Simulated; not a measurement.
Input file:

```yaml
crystal:
  periodic: [false, false, false]
  atoms:
    - {symbol: In, position_ang: [0.000000, 0.029216, -0.036794]}
    - {symbol: H, position_ang: [0.000000, -3.138360, -0.469543]}
    - {symbol: H, position_ang: [0.384545, -0.094858, 2.330410]}
    - {symbol: H, position_ang: [-0.384545, -0.094858, 2.330410]}
basis:
  gaussian: {orbitals: def2-SVP}
magnetization: {spin_polarized: false, initial_magnetization: 2}
correlation: {method: ccsd_t, electrons: all}
```

```sh
$ dft run in.yaml --threads 1 --pin off --events-out ev --progress --plain --max-ram 2393MiB
```

The program prints:

```
494 factors; integrals over basis functions are off by at most 6.0e-4 eV
mean field evaluation 1: about -5191.6006 eV, gradient 7.2e0 eV
mean field evaluation 2: about -5191.6192 eV, gradient 7.1e0 eV
mean field evaluation 4: about -5192.4814 eV, gradient 1.0e0 eV
mean field evaluation 8: about -5192.4947 eV, gradient 2.9e-1 eV
mean field evaluation 16: about -5192.4047 eV, gradient 2.7e0 eV
mean field evaluation 32: about -5192.0584 eV, gradient 7.1e-2 eV
mean field evaluation 64: about -5192.4955 eV, gradient 1.4e-1 eV
mean field evaluation 96: about -5192.0587 eV, gradient 3.2e-3 eV
mean field evaluation 128: about -5187.0664 eV, gradient 1.0e-2 eV
mean field evaluation 160: about -5191.2279 eV, gradient 1.8e-2 eV
mean field evaluation 192: about -5192.0587 eV, gradient 9.5e-3 eV
mean field evaluation 224: about -5188.3395 eV, gradient 1.6e-1 eV
mean field evaluation 256: about -5188.3388 eV, gradient 2.7e-1 eV
mean field evaluation 288: about -5191.1495 eV, gradient 2.1e0 eV
mean field -5192.49597774 eV, -190.8207075819 hartree, gradient 1.1e-6 eV, S^2 2.000000; 10 other end points of the search recorded, 0 dependent functions left out
mean field evaluation 320: about -5192.5722 eV, gradient 2.4e-4 eV
mean field evaluation 352: about -5190.2689 eV, gradient 2.5e-4 eV
determinant -5192.49597774 eV, -190.8207075819 hartree, with singles and doubles -5195.80498283 eV, -190.9423112758 hartree
determinant -5192.05874675 eV, -190.8046396394 hartree, with singles and doubles -5195.36056515 eV, -190.9259792273 hartree
determinant -5191.22783311 eV, -190.7741041260 hartree, with singles and doubles -5194.60469063 eV, -190.8982013510 hartree
determinant -5192.49597774 eV, -190.8207075819 hartree, with singles and doubles -5195.79207306 eV, -190.9418368508 hartree
determinant -5192.05874675 eV, -190.8046396394 hartree, with singles and doubles -5195.34354805 eV, -190.9253538605 hartree
mean field evaluation 384: about -5192.4959 eV, gradient 5.1e-2 eV
reference -5192.49597774 eV, -190.8207075819 hartree; 13, 11 occupied and 28, 30 virtual orbitals, 494 factors
second order -2.67058708 eV of doubles, -0.04370283 eV of singles
cycle   1  -3.29609651 eV  change   -1.2e-6 eV  update   3.3e-6
perturbative correction -0.07976842 eV, -0.0029314354 hartree
Total energy: -5195.87184267 eV, -190.9447683298 hartree
```

Ran on 1 thread of AMD EPYC, shared host: 24 s wall, 0.17 GiB peak host memory.
